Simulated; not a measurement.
# I: LDA, GGA and meta-GGA on one cell, part 2 of 2

How much do pressure and electronic structure of I hang on the functional? The cell is held and solved under LDA, PBEsol, r²SCAN. Some runs scale the volume too.

Several functionals; a cell built from a prototype (bcc type), not taken from measurement.

## (7) PBEsol, PAW

Input file input.yaml:

```yaml
crystal:
  lattice:
    - [-2.077410125, 2.077410125, 2.077410125]
    - [2.077410125, -2.077410125, 2.077410125]
    - [2.077410125, 2.077410125, -2.077410125]
  atoms:
    - { symbol: I, position: [0.0, 0.0, 0.0] }
kpoints:
  mp_grid: { grid: [14, 14, 14] }
  band_path:
    path:
      - [0.0, 0.0, 0.0]
      - [0.5, -0.5, 0.5]
      - [0.0, 0.0, 0.5]
      - [0.0, 0.0, 0.0]
      - [0.25, 0.25, 0.25]
      - [0.5, -0.5, 0.5]
      - [0.25, 0.25, 0.25]
      - [0.0, 0.0, 0.5]
    npoints: 5
scf:
  occupations: { method: fermi_dirac, width: 0.03 }
hamiltonian:
  xc: pbesol
  pseudopotentials: { kind: paw }
output:
  forces: true
  stress: true
  eigenvalues: true
  efg: { contact_densities: true }
```

Run with:

```sh
dft run input.yaml --threads 1 --pin off --max-ram 2048MiB --backend cpu --events-out ev --progress --plain --runs-dir out
```

Log (excerpt; [...] marks lines left out):

```text
I: output.efg is read without spin–orbit coupling, which moves field gradients at and beside such atoms by some per cent and up to a factor of two; PAW files take it under magnetization.noncollinear and magnetization.spin_orbit
[...]
Pseudopotentials: kind: paw
Pseudopotential: I, paw, valence charge 17, recommended cutoff 420 eV (normal)
Functional definition: PBEsol
[...]
Crystal: 1 atoms, lattice volume = 35.861 Å³
Basis set: ecut = 420 eV, 683 PW (Γ), exchange–correlation on 50×50×50 points (8 copies of the dense FFT grid, shifted against one another)
Bands: 13, of which v1, the nominal top of the filled ones, is band 9 counted from 1 (8 counted from 0)
Symmetry: 48 space group operations
Space group: Im-3m (ITA 229), of the structure as read, at distance tolerance 3.3e-5 Å
k-points: 104 of 2744
[...]
NSCF: frozen V_eff on 36 k-points
SCF converged after 8 iterations
Free energy (F): -7431.893974 eV
[...]
E sigma→0 (E₀):  -7431.890188 eV
Entropy (-TS):   -0.007571 eV (-7.571 meV/atom)
Fermi energy:    6.996024 eV
[...]
--- Forces (eV/Å), atoms counted from 1 ---
  atom   1  I      0.00000000    -0.00000000     0.00000000
[...]
--- Stress (GPa, compression-positive) ---
       -2.419832       0.000000      -0.000000
       -0.000000      -2.419832       0.000000
       -0.000000       0.000000      -2.419832
  P = ⅓ Tr σ = -2.4198 GPa (-24.198 kbar)
--- PAW observables at the nuclei: V_zz in 10²¹ V/m², potentials from the cell's mean, atoms counted from 1 ---
  atom   1  I  V_zz =    +0.000000   η = 0.0000   by run symmetry: forbidden
            electrostatic potential = -8887.999436 V   contact ρ = 1601724.250913 e/Å³
--- Band table (eV; the first three rows and the last of 104) ---
  k-point 0: bands = ["-37.8173", "-37.8173", "-37.8173", "-37.8152", "-37.8152", "-6.4601", "7.7925", "7.7925", "7.7925", "13.7008", "16.8627", "16.8627", "16.8627"]
[...]
```

Wall time 2.6 s (1 thread of AMD EPYC 9R14 (Zen 4), shared host); peak memory 0.44 GiB.

Result: pressure -2.42 GPa; no gap.

## (8) r²SCAN, LAPW

input.yaml: that of step 7 with these lines changed.

```diff
@@ -23,4 +23,4 @@
 hamiltonian:
-  xc: pbesol
-  pseudopotentials: { kind: paw }
+  xc: r2scan
+  pseudopotentials: { kind: all_electron, lapw: { basis_error: 0.00025 } }
 output:
@@ -29,2 +29 @@
   eigenvalues: true
-  efg: { contact_densities: true }
```

Run with:

```sh
dft run input.yaml --threads 1 --pin off --max-ram 2048MiB --backend cpu --events-out ev --progress --plain --runs-dir out
```

Log (excerpt; [...] marks lines left out):

```text
LAPW: plane waves up to 6.034 Å⁻¹, error target 2.5e-4 eV per atom; small_component_spin mean_spin; I in spheres of 1.799 Å, 25 of its electrons in bands, Dirac shells []
[...]
Pseudopotentials: kind: all_electron
Pseudopotential: I, LAPW, valence charge 25, Koelling and Harmon's equation, gaussian nucleus
Functional definition: r2SCAN
[...]
Crystal: 1 atoms, lattice volume = 35.861 Å³
Basis set: ecut = 138.74043949251 eV, 135 PW (Γ), exchange–correlation at level 3
Bands: 17, of which v1, the nominal top of the filled ones, is band 13 counted from 1 (12 counted from 0)
Symmetry: 48 space group operations
Space group: Im-3m (ITA 229), of the structure as read, at distance tolerance 3.3e-5 Å
k-points: 104 of 2744
[...]
SCF iter   1: F=—  HF=-193667.496762 eV  |F-HF|=—  |Δ(HF+E_count)|=         —  Δρ=2.35e-3  dr2=1.45e-3  dr2_τ=5.92e-4  ethr=5.81e-6  ⟨swp⟩=4.3  Hψ=12826  notcnv=0
[...]
SCF iter   7: F=-193667.501740 eV  HF=-193667.501740 eV  |F-HF|=4.19e-9  |Δ(HF+E_count)|=   1.09e-7  Δρ=6.03e-6  dr2=2.19e-8  dr2_τ=3.10e-9  ethr=1.30e-9  ⟨swp⟩=2.0  Hψ=5296  notcnv=0
[...]
NSCF: frozen V_eff on 36 k-points
SCF converged after 7 iterations
Free energy (F): -193667.501740 eV
[...]
E sigma→0 (E₀):  -193667.498218 eV
Entropy (-TS):   -0.007044 eV (-7.044 meV/atom)
Fermi energy:    8.667570 eV
[...]
--- Forces (eV/Å), atoms counted from 1 ---
  atom   1  I     -0.00000000     0.00000000     0.00000000
[...]
--- Stress (GPa, compression-positive) ---
        0.030675      -0.000000       0.000000
       -0.000000       0.030675       0.000000
        0.000000       0.000000       0.030675
  P = ⅓ Tr σ = 0.0307 GPa (0.307 kbar)
--- Band table (eV; the first three rows and the last of 104) ---
  k-point 0: bands = ["-170.6194", "-116.3931", "-116.3931", "-116.3931", "-37.1121", "-37.1121", "-37.1121", "-37.1090", "-37.1090", "-5.2126", "9.4775", "9.4775", "9.4775", "16.5830", "19.1243", "19.1243", "19.1243"]
[...]
```

It took 5.8 s on 1 thread of AMD EPYC 9R14 (Zen 4), shared host; peak memory 0.38 GiB.

In short: pressure 0.03 GPa; no gap.

## (9) r²SCAN, PAW

input.yaml: that of step 8 with these lines changed.

```diff
@@ -24,3 +24,3 @@
   xc: r2scan
-  pseudopotentials: { kind: all_electron, lapw: { basis_error: 0.00025 } }
+  pseudopotentials: { kind: paw }
 output:
@@ -29 +29,2 @@
   eigenvalues: true
+  efg: { contact_densities: true }
```

Run with:

```sh
dft run input.yaml --threads 1 --pin off --max-ram 2048MiB --backend cpu --events-out ev --progress --plain --runs-dir out
```

Log (excerpt; [...] marks lines left out):

```text
I: output.efg is read without spin–orbit coupling, which moves field gradients at and beside such atoms by some per cent and up to a factor of two; PAW files take it under magnetization.noncollinear and magnetization.spin_orbit
[...]
Pseudopotentials: kind: paw
Pseudopotential: I, paw, valence charge 17, recommended cutoff 500 eV (meta_gga)
Functional definition: r2SCAN
[...]
Crystal: 1 atoms, lattice volume = 35.861 Å³
Basis set: ecut = 500 eV, 935 PW (Γ), exchange–correlation on 108×108×108 points (64 copies of the dense FFT grid, shifted against one another)
Bands: 13, of which v1, the nominal top of the filled ones, is band 9 counted from 1 (8 counted from 0)
Symmetry: 48 space group operations
Space group: Im-3m (ITA 229), of the structure as read, at distance tolerance 3.3e-5 Å
k-points: 104 of 2744
[...]
NSCF: frozen V_eff on 36 k-points
SCF converged after 8 iterations
Free energy (F): -7527.525685 eV
[...]
E sigma→0 (E₀):  -7527.522164 eV
Entropy (-TS):   -0.007043 eV (-7.043 meV/atom)
Fermi energy:    6.869977 eV
[...]
--- Forces (eV/Å), atoms counted from 1 ---
  atom   1  I     -0.00000000     0.00000000    -0.00000000
[...]
--- Stress (GPa, compression-positive) ---
        0.035844      -0.000000       0.000000
        0.000000       0.035844       0.000000
       -0.000000       0.000000       0.035844
  P = ⅓ Tr σ = 0.0358 GPa (0.358 kbar)
--- PAW observables at the nuclei: V_zz in 10²¹ V/m², potentials from the cell's mean, atoms counted from 1 ---
  atom   1  I  V_zz =    +0.000000   η = 0.0000   by run symmetry: forbidden
            electrostatic potential = -8887.876481 V   contact ρ = 1602997.849966 e/Å³
--- Band table (eV; the first three rows and the last of 104) ---
  k-point 0: bands = ["-38.9337", "-38.9337", "-38.9337", "-38.9305", "-38.9305", "-7.0105", "7.6802", "7.6802", "7.6802", "14.7816", "17.3209", "17.3209", "17.3209"]
[...]
```

Wall time 5 s (1 thread of AMD EPYC 9R14 (Zen 4), shared host); peak memory 0.5 GiB.

Result: pressure 0.04 GPa; no gap.

## (10) r²SCAN, LAPW, volume × 0.96

Input file input.yaml:

```yaml
crystal:
  lattice:
    - [-2.0493335735, 2.0493335735, 2.0493335735]
    - [2.0493335735, -2.0493335735, 2.0493335735]
    - [2.0493335735, 2.0493335735, -2.0493335735]
  atoms:
    - { symbol: I, position: [0.0, 0.0, 0.0] }
kpoints:
  mp_grid: { grid: [14, 14, 14] }
scf:
  occupations: { method: fermi_dirac, width: 0.03 }
hamiltonian:
  xc: r2scan
  pseudopotentials: { kind: all_electron, lapw: { basis_error: 0.00025 } }
output:
  forces: true
  stress: true
  eigenvalues: true
```

Run with:

```sh
dft run input.yaml --threads 1 --pin off --max-ram 2048MiB --backend cpu --events-out ev --progress --plain --runs-dir out
```

Log (excerpt; [...] marks lines left out):

```text
LAPW: plane waves up to 6.158 Å⁻¹, error target 2.5e-4 eV per atom; small_component_spin mean_spin; I in spheres of 1.775 Å, 25 of its electrons in bands, Dirac shells []
[...]
Pseudopotentials: kind: all_electron
Pseudopotential: I, LAPW, valence charge 25, Koelling and Harmon's equation, gaussian nucleus
Functional definition: r2SCAN
[...]
Crystal: 1 atoms, lattice volume = 34.427 Å³
Basis set: ecut = 144.46700362640772 eV, 141 PW (Γ), exchange–correlation at level 3
Bands: 17, of which v1, the nominal top of the filled ones, is band 13 counted from 1 (12 counted from 0)
Symmetry: 48 space group operations
Space group: Im-3m (ITA 229), of the structure as read, at distance tolerance 3.3e-5 Å
k-points: 104 of 2744
[...]
SCF iter   1: F=—  HF=-193667.490044 eV  |F-HF|=—  |Δ(HF+E_count)|=         —  Δρ=2.57e-3  dr2=1.70e-3  dr2_τ=3.37e-4  ethr=6.83e-6  ⟨swp⟩=4.3  Hψ=12818  notcnv=0
[...]
SCF iter   7: F=-193667.496439 eV  HF=-193667.496439 eV  |F-HF|=4.39e-9  |Δ(HF+E_count)|=   1.66e-7  Δρ=6.21e-6  dr2=2.04e-8  dr2_τ=2.97e-9  ethr=1.73e-9  ⟨swp⟩=2.2  Hψ=5228  notcnv=0
[...]
SCF converged after 7 iterations
Free energy (F): -193667.496439 eV
[...]
E sigma→0 (E₀):  -193667.493060 eV
Entropy (-TS):   -0.006758 eV (-6.758 meV/atom)
Fermi energy:    9.390643 eV
[...]
--- Forces (eV/Å), atoms counted from 1 ---
  atom   1  I     -0.00000000     0.00000000     0.00000000
[...]
--- Stress (GPa, compression-positive) ---
        1.202756      -0.000000       0.000000
       -0.000000       1.202756      -0.000000
        0.000000      -0.000000       1.202756
  P = ⅓ Tr σ = 1.2028 GPa (12.028 kbar)
--- Band table (eV; the first three rows and the last of 104) ---
  k-point 0: bands = ["-169.9966", "-115.7708", "-115.7708", "-115.7708", "-36.4923", "-36.4923", "-36.4923", "-36.4883", "-36.4883", "-4.7709", "10.2731", "10.2731", "10.2731", "17.5576", "19.8333", "19.8333", "19.8333"]
[...]
```

It took 5.4 s on 1 thread of AMD EPYC 9R14 (Zen 4), shared host; peak memory 0.38 GiB.

This run gives: pressure 1.20 GPa; no gap.

## (11) r²SCAN, PAW, volume × 0.96

input.yaml: that of step 10 with these lines changed.

```diff
@@ -13,3 +13,3 @@
   xc: r2scan
-  pseudopotentials: { kind: all_electron, lapw: { basis_error: 0.00025 } }
+  pseudopotentials: { kind: paw }
 output:
@@ -18 +18,6 @@
   eigenvalues: true
+  efg: { contact_densities: true }
+  write_density: true
+  write_potential: true
+  elf: true
+  volumetric_format: npy
```

Run with:

```sh
dft run input.yaml --threads 1 --pin off --max-ram 2048MiB --backend cpu --events-out ev --progress --plain --runs-dir out
```

Log (excerpt; [...] marks lines left out):

```text
I: output.efg is read without spin–orbit coupling, which moves field gradients at and beside such atoms by some per cent and up to a factor of two; PAW files take it under magnetization.noncollinear and magnetization.spin_orbit
[...]
Pseudopotentials: kind: paw
Pseudopotential: I, paw, valence charge 17, recommended cutoff 500 eV (meta_gga)
Functional definition: r2SCAN
[...]
Crystal: 1 atoms, lattice volume = 34.427 Å³
Basis set: ecut = 500 eV, 887 PW (Γ), exchange–correlation on 108×108×108 points (64 copies of the dense FFT grid, shifted against one another)
Bands: 13, of which v1, the nominal top of the filled ones, is band 9 counted from 1 (8 counted from 0)
Symmetry: 48 space group operations
Space group: Im-3m (ITA 229), of the structure as read, at distance tolerance 3.3e-5 Å
k-points: 104 of 2744
[...]
SCF converged after 7 iterations
Free energy (F): -7527.520332 eV
[...]
E sigma→0 (E₀):  -7527.516954 eV
Entropy (-TS):   -0.006757 eV (-6.757 meV/atom)
Fermi energy:    7.518099 eV
[...]
--- Forces (eV/Å), atoms counted from 1 ---
  atom   1  I      0.00000000    -0.00000000    -0.00000000
[...]
--- Stress (GPa, compression-positive) ---
        1.207547      -0.000000       0.000000
        0.000000       1.207547      -0.000000
        0.000000      -0.000000       1.207547
  P = ⅓ Tr σ = 1.2075 GPa (12.075 kbar)
--- PAW observables at the nuclei: V_zz in 10²¹ V/m², potentials from the cell's mean, atoms counted from 1 ---
  atom   1  I  V_zz =    -0.000000   η = 0.0000   by run symmetry: forbidden
            electrostatic potential = -8888.511321 V   contact ρ = 1602999.022177 e/Å³
--- Band table (eV; the first three rows and the last of 104) ---
  k-point 0: bands = ["-38.3889", "-38.3889", "-38.3889", "-38.3848", "-38.3848", "-6.6439", "8.4009", "8.4009", "8.4009", "15.6811", "17.9546", "17.9546", "17.9546"]
[...]
```

It took 4.8 s on 1 thread of AMD EPYC 9R14 (Zen 4), shared host; peak memory 0.49 GiB.

In short: pressure 1.21 GPa; no gap.

## (12) Comparison

| run | pressure (GPa) | SCF cycles, all passes |
| --- | --- | --- |
| LDA, LAPW | -3.35 | 7 |
| LDA, PAW | -3.36 | 7 |
| LDA, LAPW, volume × 1.04 | -3.98 | 7 |
| LDA, PAW, volume × 1.04 | -3.99 | 8 |
| PBEsol, LAPW | -2.41 | 7 |
| PBEsol, PAW | -2.42 | 8 |
| r²SCAN, LAPW | 0.03 | 7 |
| r²SCAN, PAW | 0.04 | 8 |
| r²SCAN, LAPW, volume × 0.96 | 1.20 | 7 |
| r²SCAN, PAW, volume × 0.96 | 1.21 | 7 |

## (13) What came out

What follows sums up all 2 parts.

| quantity | value |
| --- | --- |
| pressure, LDA (LAPW) | -3.35 GPa |
| pressure, PBEsol (LAPW) | -2.41 GPa |
| pressure, r²SCAN (LAPW) | 0.03 GPa |
| pressure, LDA, LAPW, volume × 1.04 | -3.98 GPa |
| pressure, r²SCAN, LAPW, volume × 0.96 | 1.20 GPa |

In words: At the same cell the pressure rises in the order LDA (-3.4 GPa) < PBEsol (-2.4 GPa) < r²SCAN (0.0 GPa) (LAPW): the lower it is, the smaller the cell that the functional wants. A straight line through the two r²SCAN volumes puts zero pressure near 35.90 Å³/atom. Over the pairs set side by side here (LDA, LDA, PBEsol, r²SCAN, r²SCAN), PAW stays within 0.01 GPa of LAPW. Spin-orbit coupling is left out, though the cell holds I; in elements this heavy it can shift bands and gaps by tenths of an eV. I has an odd count of electrons, so a run without spin can force a false metal and spoil its energy.
